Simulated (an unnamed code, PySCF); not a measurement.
Gas-phase reaction (SMILES): FN(F)F + 3 [H][H] (H2) → 3 F (HF) + N (NH3); energy of full hydrogenation.

Geometries: B3LYP-D3(BJ)/def2-TZVP minima from the unnamed code. Correlated levels leave the core frozen unless marked. Spin-orbit coupling is left out. No relativistic terms. CBS marks a two-point X^-3 extrapolation of the correlation energy; Hartree-Fock from the larger set. Thermal terms are rigid-rotor harmonic-oscillator values from B3LYP-D3(BJ) frequencies (unnamed code or PySCF) at 298.15 K and 1 atm. 1 Eh = 627.5095 kcal/mol.

```tsv
species	E, CCSD(T)/CBS(cc-pVTZ,cc-pVQZ) (unnamed code) (Eh)	E, wB97M-V/def2-TZVPD (unnamed code) (Eh)	H - E (Eh)	G - E (Eh)
FN(F)F	-353.85401	-354.16761	0.01467	-0.01495
[H][H] (H2)	-1.17450	-1.16077	0.01336	-0.00144
F (HF)	-100.39146	-100.46200	0.01259	-0.00713
N (NH3)	-56.50369	-56.55014	0.03799	0.01614
```

### Question
Work out ΔE and ΔH, ΔG, ΔS and the equilibrium constant at 298.15 K at the first level, then ΔH at the second.

### Answer

1. ΔE = [3×(-100.39146) + (-56.50369)] - [(-353.85401) + 3×(-1.17450)] = -0.30056 Eh = -188.6 kcal/mol at CCSD(T)/CBS(cc-pVTZ,cc-pVQZ).
2. The terms H - E add up to 0.02101 Eh, so ΔH = (-0.30056 + (0.02101))×627.5095 = -175.4 kcal/mol.
3. The terms G - E add up to 0.01402 Eh, so ΔG = -179.8 kcal/mol, and ΔS = (0.02101 - (0.01402))×627509.5/298.15 = 14.7 cal/(mol K).
4. log10 K = -ΔG/(RT ln 10) = 131.8, with RT ln 10 = 1.3642 kcal/mol.
5. At wB97M-V/def2-TZVPD the same steps give ΔE = -179.6 and ΔH = -166.4 kcal/mol, a shift of +9.0 from the first level.
6. Tabulated enthalpies of formation (FN(F)F -31.6 kcal/mol, G2/97 table; [H][H] (H2) 0.0 kcal/mol, zero by definition; F (HF) -65.2 kcal/mol, ATcT 1.112; N (NH3) -10.9 kcal/mol, ATcT 1.112) give ΔH = -174.9, so the errors are -0.5 and +8.5 kcal/mol; the tables hold anharmonic motion, scalar relativity, which both levels lack, and core correlation, which the frozen-core level lacks. G2/97 and CRC values are older and not checked against later work.
